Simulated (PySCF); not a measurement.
# (z)-2-buten-1-ol: runs on many settings, part 2 of 2

PySCF 2.14.0. Atoms count from 0. Earlier steps stand in the parts before.

**6. J couplings: HSE06/pcJ-1**

The job: settings as JSON, then the geometry in Å.

```
{"job": {"kind": "j", "xc": "HSE06", "basis": "pcJ-1"}, "charge": 0, "multiplicity": 1}
C      1.790711    -0.443755    -0.035371
C      0.886842     0.670254    -0.449032
C     -0.414712     0.745231    -0.218577
C     -1.247994    -0.282698     0.493616
O     -2.632586    -0.066656     0.344263
H      2.503725    -0.665031    -0.827685
H      1.234222    -1.344873     0.206060
H      2.358615    -0.148927     0.847418
H      1.374131     1.487458    -0.964448
H     -0.969073     1.616269    -0.543173
H     -1.064528    -0.235048     1.572547
H     -0.983368    -1.296388     0.152626
H     -2.840372    -0.035351    -0.595973
```

With the program's defaults for keys left out, this is: HSE06/pcJ-1 indirect spin-spin coupling, non-relativistic, gas phase.

Log:

```text
coarse grid: 10392 points
cycle   1  E = -232.0538306736  dE =  4.538e-01  |g| = 6.714e-01  |ddm| = 2.752e+00
cycle   2  E = -231.9840888394  dE =  6.974e-02  |g| = 9.283e-01  |ddm| = 1.380e+00
cycle   3  E = -232.1409518906  dE = -1.569e-01  |g| = 9.122e-02  |ddm| = 9.052e-01
cycle   4  E = -232.1422688485  dE = -1.317e-03  |g| = 4.362e-02  |ddm| = 1.032e-01
cycle   5  E = -232.1426920129  dE = -4.232e-04  |g| = 1.164e-02  |ddm| = 4.103e-02
cycle   6  E = -232.1427185795  dE = -2.657e-05  |g| = 5.235e-03  |ddm| = 1.279e-02
cycle   7  E = -232.1427255364  dE = -6.957e-06  |g| = 2.970e-04  |ddm| = 4.229e-03
final grid: 99016 points
cycle   8  E = -232.1847817179  dE = -1.161e-04  |g| = 5.941e-03  |ddm| = 2.036e-02
cycle   9  E = -232.1847782277  dE =  3.490e-06  |g| = 6.799e-03  |ddm| = 9.871e-03
cycle  10  E = -232.1847896699  dE = -1.144e-05  |g| = 7.448e-04  |ddm| = 5.719e-03
cycle  11  E = -232.1847897930  dE = -1.232e-07  |g| = 5.950e-04  |ddm| = 1.063e-03
cycle  12  E = -232.1847897668  dE =  2.626e-08  |g| = 4.731e-05  |ddm| = 4.695e-04
cycle  13  E = -232.1847897670  dE = -1.971e-10  |g| = 3.694e-05  |ddm| = 6.478e-05
cycle  14  E = -232.1847897673  dE = -3.410e-10  |g| = 4.823e-06  |ddm| = 2.940e-05
converged SCF energy = -232.1847897673

Indirect spin-spin couplings (Hz)
  i      j    bonds     total        FC       PSO       DSO        SD
  0 C    1 C    1     38.379    39.423    -1.219     0.176         -
  0 C    2 C    2     -0.979    -0.526    -0.407    -0.046         -
  0 C    3 C    3      5.112     5.183    -0.092     0.021         -
  0 C    4 O    4      0.248     0.235    -0.019     0.031         -
  0 C    5 H    1    124.121   122.290     1.236     0.595         -
  0 C    6 H    1    122.036   120.205     1.173     0.657         -
  0 C    7 H    1    123.069   121.180     1.278     0.611         -
  0 C    8 H    2      3.264     3.432     0.166    -0.333         -
  0 C    9 H    3     10.544    10.690     0.358    -0.504         -
  0 C   10 H    4     -2.032    -2.026    -0.024     0.018         -
  0 C   11 H    4     -1.031    -1.049    -0.156     0.174         -
  1 C    2 C    1     73.286    82.880    -9.784     0.190         -
  1 C    3 C    2      1.904     2.162    -0.238    -0.020         -
  1 C    4 O    3     -0.595    -0.516    -0.127     0.047         -
  1 C    5 H    2     -7.705    -7.564     0.054    -0.195         -
  1 C    6 H    2     -5.372    -5.133    -0.038    -0.200         -
  1 C    7 H    2     -9.050    -9.112     0.237    -0.175         -
  1 C    8 H    1    150.206   149.089     0.313     0.804         -
  1 C    9 H    2     -1.656     0.097    -1.313    -0.441         -
  1 C   10 H    3      4.278     4.469    -0.032    -0.159         -
  1 C   11 H    3      3.714     4.006    -0.259    -0.034         -
  1 C   12 H    4     -0.422    -0.388     0.203    -0.238         -
  2 C    3 C    1     41.960    43.163    -1.441     0.237         -
  2 C    4 O    2     -0.443    -0.767     0.314     0.009         -
  2 C    5 H    3      7.228     7.345     0.319    -0.437         -
  2 C    6 H    3      4.961     5.351    -0.392     0.002         -
  2 C    7 H    3      5.712     5.852     0.157    -0.297         -
  2 C    8 H    2     -1.024     0.727    -1.315    -0.436         -
  2 C    9 H    1    150.741   149.642     0.198     0.901         -
  2 C   10 H    2     -6.471    -6.421     0.042    -0.092         -
  2 C   11 H    2     -2.157    -2.012    -0.049    -0.097         -
  2 C   12 H    3      1.273     1.323    -0.104     0.055         -
  3 C    4 O    1     19.877    21.143    -1.172    -0.094         -
  3 C    5 H    4     -0.920    -0.899     0.209    -0.230         -
  3 C    7 H    4     -2.291    -2.288     0.074    -0.078         -
  3 C    8 H    3     10.554    10.642     0.357    -0.445         -
  3 C    9 H    2     -0.196    -0.112     0.098    -0.182         -
  3 C   10 H    1    140.519   139.526     0.024     0.970         -
  3 C   11 H    1    132.329   131.237     0.097     0.995         -
  3 C   12 H    2     -3.023    -3.214     0.774    -0.583         -
  4 O    8 H    4      0.217     0.232    -0.195     0.180         -
  4 O    9 H    3     -2.936    -2.914    -0.007    -0.015         -
  4 O   10 H    2    -13.567   -12.843    -0.834     0.110         -
  4 O   11 H    2     -2.613    -2.142    -0.661     0.189         -
  4 O   12 H    1    -66.927   -54.459   -12.163    -0.305         -
  5 H    6 H    2    -13.185   -13.266     2.842    -2.761         -
  5 H    7 H    2    -19.491   -19.606     2.864    -2.750         -
  5 H    8 H    3      6.984     7.070     0.303    -0.389         -
  5 H    9 H    4     -2.063    -1.942     1.560    -1.681         -
  5 H   10 H    5      2.327     2.397     1.134    -1.204         -
  5 H   11 H    5      2.534     2.584     0.431    -0.481         -
  6 H    7 H    2    -16.383   -16.498     2.745    -2.631         -
  6 H    8 H    3     12.655    12.790     2.786    -2.921         -
  6 H    9 H    4     -1.267    -1.070     1.608    -1.805         -
  6 H   10 H    5      1.090     1.066    -0.778     0.802         -
  7 H    8 H    3      3.483     3.600     1.106    -1.222         -
  7 H    9 H    4     -4.713    -4.571     1.477    -1.619         -
  7 H   10 H    5      5.571     5.612    -0.263     0.222         -
  7 H   11 H    5      3.562     3.624     0.514    -0.576         -
  7 H   12 H    6     -0.156    -0.054     1.012    -1.115         -
  8 H    9 H    3     12.584    13.006    -0.056    -0.365         -
  8 H   10 H    4     -4.507    -4.366     1.465    -1.606         -
  8 H   11 H    4     -3.393    -3.227     1.525    -1.691         -
  9 H   10 H    3      3.073     3.159     1.696    -1.782         -
  9 H   11 H    3      6.188     6.292     2.406    -2.510         -
  9 H   12 H    4     -0.331    -0.284    -1.020     0.973         -
 10 H   11 H    2    -18.074   -18.145     2.072    -2.001         -
 10 H   12 H    3     16.197    16.259     4.592    -4.654         -
 11 H   12 H    3      0.862     1.070     1.007    -1.216         -
```

Run time: 51 s. Hardware: 1 thread of Intel Xeon Platinum 8259CL at 2.50GHz, shared host; peak memory 0.99 GiB.

This run: J(C2,H9) 150.7 Hz, J(C1,H8) 150.2 Hz, J(C3,H10) 136.4 Hz (means over like pairs).

**7. Side by side: NMR shifts**

Shifts (ppm) of some atoms, chosen among heavy atoms and hydrogens apart, with basis size and wall time:

```tsv
run	C2	C1	C3	C0	H9	H8	H12	functions	time
PBE0/pcSseg-1	142.1	132.1	65.4	16.7	5.81	5.75	0.26	125	13 s
WP04/pcSseg-1 in acetonitrile	139.8	133.4	68.3	18.4	5.54	5.57	1.47	125	8.6 s
```

**8. Run by run: spin-spin couplings**

Couplings (Hz), each a mean over the pairs like the one named, with basis size and wall time:

```tsv
run	C2–H9	C1–H8	C3–H10	C0–H5	C1–C2	O4–H12	C2–C3	functions	time
BHandHLYP/def2-TZVP	167.2	166.7	151.4	135.5	90.1	-74.8	55.9	203	31 s
HSE06/pcJ-1	150.7	150.2	136.4	123.1	73.3	-66.9	42.0	215	51 s
```

**9. Results**

The summary covers parts 1 to 2.

```
                                                              quantity                             value
                                ¹³C shifts against TMS (PBE0/pcSseg-1)      142.1, 132.1, 65.4, 16.7 ppm
¹H shifts against TMS (PBE0/pcSseg-1, means over atoms taken as alike)  5.81, 5.75, 4.70, 1.69, 0.26 ppm
                                ¹⁷O shifts against H2O (PBE0/pcSseg-1)                          33.7 ppm
                                       lowest singlet (PBE0/def2-SVPD)       6.60 eV (188 nm), f = 0.085
                              brightest single state of those computed       state 4, 7.20 eV, f = 0.110
                                                        lowest triplet                           4.28 eV
                   largest coupling of the table (BHandHLYP/def2-TZVP)           ¹J(C,H) C2–H9, 167.2 Hz
                                              range of the shift of C3                  65.4 to 68.3 ppm
                               range of J(C2,H9), mean over like pairs                 150.7 to 167.2 Hz
```

**Reading.** Single values in the summary come from the first run of each kind that ended normally (PBE0/pcSseg-1; PBE0/def2-SVPD; BHandHLYP/def2-TZVP), which need not be the best level. At PBE0/pcSseg-1: The widest tensor belongs to C1: span 220 ppm, with a paramagnetic part of -202 ppm. The lowest singlet, at 6.60 eV, is HOMO→LUMO 0.49, HOMO→LUMO+1 0.29 and is bright; of the 6 states computed, the strongest absorption comes from state 4 at 7.20 eV (the last state computed is bright too, and its partners may lie past the list). The lowest triplet lies 2.32 eV below the lowest singlet (triplets in Tamm-Dancoff, singlets in full TDDFT). States above −ε(HOMO) lie where TDDFT describes them poorly and they hang on the basis; the brightest is among them. Of the pairs tabulated at BHandHLYP/def2-TZVP, C2–H9 couples most strongly (167.2 Hz; Fermi contact 165.9 Hz). Couplings across rotatable bonds belong to this one conformer; where others are populated, the observed values are averages. Among the atoms with a shift in every run: Across the 2 runs the shift of C3 moves most, between 65.4 (PBE0/pcSseg-1) and 68.3 ppm (WP04/pcSseg-1 in acetonitrile). The coupling C2–H9, as a mean over pairs of its kind, runs from 150.7 Hz (HSE06/pcJ-1) to 167.2 Hz (BHandHLYP/def2-TZVP). Couplings from bases without tight functions are rough.
